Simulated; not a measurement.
We consider rock-salt TiN, described by r²SCAN (plane waves, PAW).

Run with plane-wave cutoff 600 eV, 16×16×16 k mesh, Fermi–Dirac smearing 0.1 eV, finite displacements, force constants from a 4×4×4 q mesh, no spin polarisation, scalar-relativistic PAW data made under PBE.

Computed at the level's own relaxed cell. Harmonic vibrational thermodynamics at fixed volume:

```csv
T (K),S_vib (J/K per mol of atoms),C_V (J/K per mol of atoms),F_vib (eV/atom)
100,2.21,5.50,0.0726
300,[?],[?],[?]
400,[?],[?],[?]
500,[?],[?],[?]
700,[?],[?],[?]
800,[?],[?],[?]
1000,[?],[?],[?]
```

### Question
What belongs in the gaps?

### Answer

- 300, S_vib (J/K per mol of atoms): 15.26
- 300, C_V (J/K per mol of atoms): 18.38
- 300, F_vib (eV/atom): 0.0546
- 400, S_vib (J/K per mol of atoms): 20.91
- 400, C_V (J/K per mol of atoms): 20.81
- 400, F_vib (eV/atom): 0.0357
- 500, S_vib (J/K per mol of atoms): 25.72
- 500, C_V (J/K per mol of atoms): 22.15
- 500, F_vib (eV/atom): 0.0115
- 700, S_vib (J/K per mol of atoms): 33.41
- 700, C_V (J/K per mol of atoms): 23.44
- 700, F_vib (eV/atom): -0.0501
- 800, S_vib (J/K per mol of atoms): 36.56
- 800, C_V (J/K per mol of atoms): 23.78
- 800, F_vib (eV/atom): -0.0864
- 1000, S_vib (J/K per mol of atoms): 41.92
- 1000, C_V (J/K per mol of atoms): 24.19
- 1000, F_vib (eV/atom): -0.1679

The crystal is taken as a harmonic solid at every temperature: melting, phase changes and thermal expansion are not seen, nor the electrons' share in a metal.
